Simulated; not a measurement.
Rock-salt MnSe: collinear magnetic orders (afm1, afm2, fm) were started and relaxed (plane waves, PAW, no spin–orbit coupling) with LDA; PBEsol.

Question: Which order lies lowest at each level, and by how much?

Answer: Energies above the lowest order that was run (meV/atom):

```tsv
level	afm1	afm2	fm	lowest
LDA	22.4	0.0	11.2	afm2
PBEsol	44.7	0.0	43.7	afm2
```

A dash marks an order that was not run or did not survive the relaxation; orders outside this list were not searched, and differences under about 1 meV/atom are too close to call.

Note: the relaxation could not lower the start's symmetry, so the cell can be a saddle point above a distorted one.

The program is an electronic-structure code.
